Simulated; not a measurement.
Species: CH3Cl, charge 0, singlet. CH3Cl (chloromethane, SMILES CCl).
wB97X-D3(BJ)/def2-SVP geometry:
```xyz
5

C     -0.8015    -0.5773     0.5302
Cl     0.4695     0.3382    -0.3106
H     -0.6627    -0.4710     1.6138
H     -1.7821    -0.1797     0.2388
H     -0.7285    -1.6351     0.2466
```
Charge 0, spin multiplicity 1.

Hartree-Fock and CCSD correlation energies in hartree. UHF or UKS for unpaired electrons; spin-orbit terms are left out. Correlated methods leave the cores frozen. No relativity.

| basis | X | E(HF) | E(corr, CCSD) |
|---|---|---|---|
| cc-pV(T+d)Z | 3 | -499.14799 | -0.40471 |
| cc-pV(Q+d)Z | 4 | -499.15441 | -0.43201 |
| cc-pV(5+d)Z | 5 | -499.15576 | withheld |

Question: Fit E(corr) = E∞ + A/X³ to X = 3 and 4, predict X = 5, and compare with the run.

Answer: A = (-0.40471 - (-0.43201))/(1/27 - 1/64) = 1.2750; E∞ = -0.43201 - A/64 = -0.45193; at X = 5, E∞ + A/125 = -0.44173. The run gave -0.44075, 0.98 mEh above the prediction. The same form on X = 4 and 5 gives E∞ = -0.44992, 2.01 mEh above the first estimate.
